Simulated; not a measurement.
in.yaml

```yaml
crystal:
  periodic: [false, false, false]
  atoms:
    - {symbol: Al, position_ang: [1.753868, 0.016646, -0.000092]}
    - {symbol: H, position_ang: [1.753868, 0.016646, -0.000092]}
    - {symbol: H, position_ang: [-0.891351, 1.510568, -0.003086]}
    - {symbol: H, position_ang: [-0.862518, -1.527215, 0.003178]}
basis:
  gaussian: {orbitals: def2-mTZVP}
magnetization: {spin_polarized: true, initial_magnetization: 0}
correlation: {method: ccsd, electrons: valence}
```

```sh
$ dft run in.yaml --threads 1 --pin off --events-out ev --progress --plain --max-ram 2393MiB
```

What does the program do with this input?

Refused. The input was made wrong on purpose (atoms on top of each other), so the run isn't a sound calculation of what was asked.
```
Error: two nuclei lie on one point
```

Time and hardware: the CCSD/def2-mTZVP run behind this (4 atoms in its input) lasted 0.03 s of wall time on one thread of Arm Neoverse V1. The host was shared, and the program was a development build.
